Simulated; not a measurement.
Input (PBE0/6-31G*) for C2H+ as a restricted closed-shell singlet (the cation's ground state is a triplet, not computed here):

Input:
```yaml
crystal:
  periodic: [false, false, false]
  atoms:
    - {symbol: C, position_ang: [0.76197714, 0.16421155, 0.12929809]}
    - {symbol: C, position_ang: [-0.50086338, -0.15732525, -0.14166660]}
    - {symbol: H, position_ang: [-1.56668253, -0.04131782, 0.07421100]}
basis:
  gaussian:
    orbitals: 6-31G*
hamiltonian:
  xc: {name: PBE0}
total_charge: 1
```

End of the output:

```
WARN dft: RAYON_NUM_THREADS=1 ignored (pool sized by the plan → 1); use --threads N
Functional definition: PBE0
integrals: 0.00 GiB planned
318 factors; integrals over basis functions are off by at most 1.3e-3 eV
mean field: 0.06 GiB planned
mean field evaluation 1: about -2063.0447 eV, gradient 4.5e1 eV
mean field evaluation 2: about -2048.7237 eV, gradient 8.1e1 eV
mean field evaluation 4: about -2068.5515 eV, gradient 9.4e0 eV
mean field evaluation 8: about -2068.8340 eV, gradient 7.1e-2 eV
mean field evaluation 16: about -2068.8288 eV, gradient 4.9e-5 eV
mean field -2068.82883380 eV, -76.0280573395 hartree, gradient 8.2e-6 eV, S^2 0.000000; 1 other end points of the search recorded, 0 dependent functions left out
reference -2068.82884400 eV, -76.0280577145 hartree; 6, 6 occupied and 26, 26 virtual orbitals, 318 factors
Total energy: -2068.82884400 eV, -76.0280577145 hartree
```
